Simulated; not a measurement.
Species: CHN (charge 0, triplet). SMILES of the parent species: [C-]#[NH+]
Geometry: optimised at B3LYP-D3(BJ)/def2-TZVP.

Parts of the frozen-core correlation energy in cc-pVDZ (hartree). Frozen orbitals: 2; correlated occupied orbitals by spin: 6 and 4; virtual: 25 and 27.

```tsv
term	value
reference (HF)	-92.73285
MP2 opposite-spin	-0.15604
MP2 same-spin	-0.06242
CCSD correlation	-0.25562
(T)	-0.00979
CCSDT minus CCSD(T)	[?]
CCSDT(Q) minus CCSD(T)	-0.00306
T1 diagnostic	[?]
largest doubles amplitude	0.128
<S^2> of the reference	[?]
```

Problem. Some entries are withheld; supply them.

Solution. 
- CCSDT minus CCSD(T), value: -0.00189
- T1 diagnostic, value: 0.070
- <S^2> of the reference, value: 2.307
